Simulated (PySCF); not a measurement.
HLi, triplet, at a GFN2-xTB geometry of the parent state (such geometries of metal compounds can be far from the true shape) (a higher spin typed on purpose: for a closed-shell molecule this is an excited state).

Here is a job for PySCF.
```python
from pyscf import gto, scf

mol = gto.M(
    atom='''
Li   -0.000000   -0.000000   -0.343562
H     0.000000    0.000000    1.030685
''',
    basis='sto-3g',
    charge=0,
    spin=2,
    verbose=5,
)

mf = scf.UHF(mol)
mf.kernel()
```

Question: What does this run give for the dipole moment, total energy?

Answer: 
The dipole moment is 3.99 D and the total energy is -7.7487 Eh.

These values belong to the state on which the SCF converged, which isn't shown to be the lowest.
